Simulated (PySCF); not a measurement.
# BCl2 (SMILES Cl[B]Cl) at UCISD/STO-6G

What is the vertical doublet–quartet gap of BCl2 at UCISD/STO-6G? The job is set up through a Python script.

The results are computed with PySCF 2.14.0.

14 further runs of the same task are left out: 2 that didn't finish, 12 set aside as unsound or not needed.

**1. Starting point**

BCl2 has 3 atoms, charge 0, and is taken as a doublet. SMILES: `Cl[B]Cl`. The shape is that of a PBE0-D4/def2-TZVP optimisation.

Bond lengths: Cl1–B2 1.720 Å, B2–Cl3 1.720 Å. Angles: Cl1–B2–Cl3 125.4°.

**2. A single-point energy at UCISD/STO-6G**

Contents of input.py:

```python
# Cl[B]Cl
from pyscf import gto, scf, ci

mol = gto.M(
    atom='''
Cl     0.702033    -2.882966     0.056692
B     -0.876644    -0.095053    -0.485471
Cl     0.154013     2.855565     0.403834
''',
    verbose=4,
    basis='sto-6g',
    unit='bohr',
    max_memory=1860,
    spin=1,
)

mf = scf.UHF(mol)
mf.conv_tol = 1e-10
mf.kernel()
if not mf.converged:
    mf = mf.newton().run(mf.mo_coeff, mf.mo_occ)

cisd = ci.CISD(mf, frozen=11)
cisd.kernel()
e_tot = cisd.e_tot
print('E(%s) = %.9f' % ('CISD', e_tot))
```

Started as:

```sh
$ OMP_NUM_THREADS=1 python input.py
```

Standard output:

```text
PySCF version 2.14.0

[INPUT] num. atoms = 3
[INPUT] num. electrons = 39
[INPUT] charge = 0
[INPUT] spin (= nelec alpha-beta = 2S) = 1
[INPUT] symmetry False subgroup None
[INPUT] Mole.unit = bohr
[INPUT] Symbol           X                Y                Z      unit          X                Y                Z       unit  Magmom
[INPUT]  1 Cl     0.371499864914  -1.525599907057   0.030000114441 AA    0.702033000000  -2.882966000000   0.056692000000 Bohr   0.0
[INPUT]  2 B     -0.463900026890  -0.050299881430  -0.256900189763 AA   -0.876644000000  -0.095053000000  -0.485471000000 Bohr   0.0
[INPUT]  3 Cl     0.081500169785   1.511099922301   0.213699749795 AA    0.154013000000   2.855565000000   0.403834000000 Bohr   0.0

nuclear repulsion = 102.359083826111
number of shells = 13
number of NR pGTOs = 138
number of NR cGTOs = 23
basis = sto-6g
ecp = {}

******** <class 'pyscf.scf.uhf.UHF'> ********
method = UHF
initial guess = minao
damping factor = 0
level_shift factor = 0
DIIS = <class 'pyscf.scf.diis.CDIIS'>
diis_start_cycle = 1
diis_space = 8
diis_damp = 0
SCF conv_tol = 1e-10
SCF conv_tol_grad = None
SCF max_cycles = 50
direct_scf = True
direct_scf_tol = 1e-13
number electrons alpha = 20  beta = 19
Set gradient conv threshold to 1e-05
init E= -940.454594705005
[... the frontier-level lines of each cycle are left out ...]

cycle= 1 E= -940.515275642709  delta_E= -0.0607  |g|= 0.252  |ddm|= 1.74
cycle= 2 E= -940.583194995012  delta_E= -0.0679  |g|= 0.0814  |ddm|= 0.673
cycle= 3 E= -940.591671578858  delta_E= -0.00848  |g|= 0.0342  |ddm|= 0.193
cycle= 4 E= -940.594482762092  delta_E= -0.00281  |g|= 0.00843  |ddm|= 0.193
cycle= 5 E= -940.594641628273  delta_E= -0.000159  |g|= 0.00265  |ddm|= 0.0379
cycle= 6 E= -940.594658422116  delta_E= -1.68e-05  |g|= 0.000627  |ddm|= 0.0151
cycle= 7 E= -940.594659248754  delta_E= -8.27e-07  |g|= 0.000137  |ddm|= 0.00279
cycle= 8 E= -940.594659296569  delta_E= -4.78e-08  |g|= 3.24e-05  |ddm|= 0.000584
cycle= 9 E= -940.594659299502  delta_E= -2.93e-09  |g|= 6.71e-06  |ddm|= 0.000146
cycle= 10 E= -940.594659299621  delta_E= -1.19e-10  |g|= 1.17e-06  |ddm|= 2.94e-05
cycle= 11 E= -940.594659299623  delta_E= -2.5e-12  |g|= 2.72e-07  |ddm|= 5.45e-06
Extra cycle  E= -940.594659299622  delta_E= 1.14e-12  |g|= 1.23e-07  |ddm|= 6.27e-07
converged SCF energy = -940.594659299622  <S^2> = 0.75377545  2S+1 = 2.0037719

******** <class 'pyscf.ci.ucisd.UCISD'> ********
CISD nocc = (np.int64(9), np.int64(8)), nmo = (12, 12)
frozen orbitals 11
max_cycle = 50
direct = 0
conv_tol = 1e-09
max_cycle = 50
max_space = 12
lindep = 0
nroots = 1
Init t2, MP2 energy = -0.0408561693229555
UCISD converged
E(UCISD) = -940.6451446644245  E_corr = -0.05048536480225752
E(CISD) = -940.645144664
```

Wall time 1.2 s (1 thread of AMD EPYC 7R43 (Zen 3), shared host); peak memory 0.1 GiB.

**3. The quartet**

Contents of run.py:

```python
from pyscf import gto, ci

mol = gto.Mole()
mol.atom = '''
Cl   0.371500  -1.525600   0.030000
B   -0.463900  -0.050300  -0.256900
Cl   0.081500   1.511100   0.213700
'''
mol.charge = 0
mol.spin = 3
mol.basis = 'sto-6g'
mol.max_memory = 1860
mol.verbose = 3
mol.build()

mf = mol.UHF()
mf.conv_tol = 1e-10
mf.kernel()
if not mf.converged:
    mf = mf.newton().run(mf.mo_coeff, mf.mo_occ)

cisd = ci.CISD(mf, frozen=11)
cisd.kernel()
e_tot = cisd.e_tot
print('E = %.10f Eh' % e_tot)
```

Started as:

```sh
$ OMP_NUM_THREADS=1 python run.py
```

Standard output:

```text
WARN: HOMO 0.148800544302264 >= LUMO -0.469972503962953

converged SCF energy = -940.342906750219  <S^2> = 3.756124  2S+1 = 4.0030608
E(UCISD) = -940.3869712736956  E_corr = -0.04406452347619313
E = -940.3869712737 Eh
```

It took 1.7 s on 1 thread of AMD EPYC 7R43 (Zen 3), shared host; peak memory 0.12 GiB.

**4. Results**

Level: UCISD/STO-6G, 11 core orbitals frozen.

```
                                                           quantity          value
                                              doublet: total energy  -940.64514 Eh
                      doublet: dipole moment (Hartree–Fock density)         1.13 D
doublet: HOMO energy (Hartree–Fock orbitals) (highest over α and β)       -8.82 eV
 doublet: LUMO energy (Hartree–Fock orbitals) (lowest over α and β)        4.58 eV
              doublet: correlation energy (11 core orbitals frozen)      -50.5 mEh
                         doublet: ⟨S²⟩ of the reference determinant          0.754
                                              quartet: total energy  -940.38697 Eh
                      quartet: dipole moment (Hartree–Fock density)         0.67 D
quartet: HOMO energy (Hartree–Fock orbitals) (highest over α and β)       -5.40 eV
 quartet: LUMO energy (Hartree–Fock orbitals) (lowest over α and β)       -3.13 eV
              quartet: correlation energy (11 core orbitals frozen)      -44.1 mEh
                         quartet: ⟨S²⟩ of the reference determinant          3.756
                   vertical energy of the quartet above the doublet       7.025 eV
```

At this shape the quartet lies 7.03 eV (678 kJ/mol) above the doublet. In a minimal basis such a difference can be off by several eV, whatever the method.
